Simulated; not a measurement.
Input:

Input:
```yaml
crystal:
  periodic: [false, false, false]
  atoms:
    - {symbol: C, position_ang: [0.03744685, 0.00324337, 0.50825858]}
    - {symbol: F, position_ang: [-0.03836255, 1.09650981, -0.24435931]}
    - {symbol: F, position_ang: [-0.08494317, -1.09763667, -0.22692580]}
    - {symbol: H, position_ang: [0.88507040, -0.00931849, 1.19201449]}
basis:
  gaussian:
    orbitals: def2-TZVPD
hamiltonian:
  xc: {name: PBE}
magnetization: {spin_polarized: true, initial_magnetization: 1}
output: {forces: true}
```

Which total energy does the run end on?

-238.19081 Eh (PBE/def2-TZVPD). The basis has 126 functions.

It need not be the lowest isomer of its formula.
